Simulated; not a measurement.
Final energies of O2S (O=S=O) in kcal/mol relative to the state "singlet", each level at its own relaxed geometry (unnamed code in def2-TZVP; open shells unrestricted; singlets unrestricted at r2SCANh, unrestricted at CAM-B3LYP). These are local relaxations, not a global search.

The multiplicity alone is fixed; the levels may sit in different spatial states of the open shells.

The structure taken as zero, at CAM-B3LYP/def2-TZVP:

```xyz
3

O     -1.2229     0.2695    -0.0252
S     -0.0111    -0.4836     0.0186
O      1.2341     0.2141     0.0066
```
Charge 0, spin multiplicity 1.

```csv
state,ends at CAM-B3LYP as,r2SCANh,CAM-B3LYP
singlet,bonds of the start (C2v),0.0,0.0
triplet,bonds of the start (C2v),62.7,68.4
```
